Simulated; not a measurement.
# Scan of NH3, singlet

Starting geometry (PBE0/def2-TZVP stationary point for this spin, not checked as a minimum):

```xyz
4

N     0.0003   -0.0001   -0.0667
H     0.9385    0.0130    0.3137
H    -0.4826    0.8082    0.3055
H    -0.4607   -0.8202    0.3074
```

From there all distances are scaled together; atoms are numbered as listed. Energies are in kcal/mol, counted from the starting geometry at the same level.

Basis 6-31G. Only valence electrons are correlated (noble-gas cores frozen). Prefix R: restricted or restricted open-shell reference; prefix U: unrestricted. Active spaces: valence = (8e, 7o) chosen from the atoms' valence shells.

Unrestricted rows (U) aren't spin-pure: their determinants' ⟨S²⟩ exceeds S(S+1) by up to 2.92, so they mix in states of higher spin. Coupled cluster chose its determinant by a search with trial CCSD, here up to 0.51 eV above the lowest Hartree–Fock solution of its kind. Runs in a small pair space aren't shown, since their orbitals change along the scan. A value is left out where its run failed or describes another state than the reference as far as symmetry and spin tell, or, spin-broken singlets apart, can't be checked.

Full CI is exact within this basis and frozen core; it isn't the basis-set limit. The frozen core follows each run's orbitals, which can shift R against U totals by a few meV.

| scale of all distances | full CI | unpaired electrons (full CI) | error RHF | error UMP2 | error CISD | error RCCSD(T) | error BCCD(T) | error NEVPT2 (valence space) |
| --- | --- | --- | --- | --- | --- | --- | --- | --- |
| 0.877 | 37.4 | 0.01 | -8.3 | -1.1 | -1.2 | -0.1 | -0.1 | 0.4 |
| 1.000 | 0.0 | 0.02 | 0.0 | 0.0 | 0.0 | 0.0 | 0.0 | 0.0 |
| 1.141 | 17.7 | 0.04 | 10.4 | 2.0 | 1.9 | 0.1 | 0.1 | -0.4 |
| 1.326 | 72.4 | 0.11 | 27.6 | 6.7 | 6.1 | 0.2 | 0.2 | -0.5 |
| 1.525 | 130.1 | 0.36 | 53.4 | 49.2 | 14.5 | 0.0 | 0.1 | -0.3 |
| 1.778 | 182.8 | 1.29 | 97.4 | 35.3 | 32.9 | -3.6 | -3.7 | 0.2 |
| 2.009 | 211.4 | 2.81 | 145.2 | 16.3 | 57.7 | -27.6* | -30.6* | 0.8 |
| 2.448 | 231.8 | 5.13 | – | -0.1 | – | -175.7* | -175.9* | 1.2 |

An asterisk marks runs whose energy the program itself flagged as in doubt.

Unpaired electrons are Σ n²(2−n)² over natural occupations. Errors are those of relative energies. In total energy the starting point itself misses full CI by: RHF 81.9, UMP2 9.2, CISD 4.4, RCCSD(T) 0.3, BCCD(T) 0.3, NEVPT2 (valence space) 6.4 kcal/mol.

Spread of the error over the points with a reference, to 2.448 (largest less smallest): NEVPT2 (valence space) 1.7, UMP2 50.3, CISD 58.8 (7 of 8 points), RHF 153.5 (7 of 8 points), RCCSD(T) 176.0, BCCD(T) 176.2 kcal/mol.

Going outwards, the relative energy of UMP2 first misses by more than 1.0 kcal/mol at 1.141.

Going outwards, the relative energy of RCCSD(T) first misses by more than 1.0 kcal/mol at 1.778.

UMP2 is close again at 2.448 (-0.1 kcal/mol) but misses by 49.2 kcal/mol at 1.525, where its determinant is a mixture of spins (⟨S²⟩ 1.48). At 2.448 it is as mixed or more (⟨S²⟩ 2.92), which costs little once the spin states have come together.

Timing: 184 timed runs behind this (inputs of 4 atoms; 1 unconverged or failed) lasted 0.09 to 53 s of wall time each (median 0.54 s), on one thread of Arm Neoverse V1. For example: BCCD(T)/6-31G (8 runs), 0.18 to 0.87 s each; PBE0/6-31G (12 runs), 0.21 to 1.4 s each; PBE/6-31G (8 runs), 0.21 to 1.5 s each; CCSD(T)/6-31G (12 runs), 0.15 to 1.3 s each. Launch command: `dft run in.yaml --threads 1 --pin off --events-out ev --progress --plain --max-ram 2393MiB`. Each time covers all that its run computed. The hosts were shared, and the program was a development build.
